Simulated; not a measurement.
Trial structure: Hydrogen isocyanide (intended: SMILES [C-]#[NH+]), positions of C1 and N2 exchanged.

```xyz
3

C     -0.0542    -0.0008    -0.0001
N      1.0935     0.1550     0.0182
H     -1.0393    -0.1541    -0.0181
```
Charge 0, spin multiplicity 1.

Question: Where does a relaxation with Hartree-Fock/def2-TZVP, restricted take it?

Answer: After 6 energy evaluations the energy has fallen by 16.79 kJ/mol and it keeps the bonding that the shown geometry already has, which is not the intended one, SMILES C#N. The end point (C∞v): minimum.

Final geometry:
Distances (Å): C1–N2 1.124, C1–H3 1.058; angles (°): N2–C1–H3 180.0.

The intended structure (SMILES [C-]#[NH+]) lies 44.2 kJ/mol higher at this level. Bonds are judged by distance (1.2 times the sum of covalent radii, 1.32 for bridging hydrogen, 1.5 where pieces are held stiffly; atoms across a flat four-ring of two O, N, S or halogen bridges, and doubly bridged s-block atoms, are not joined).
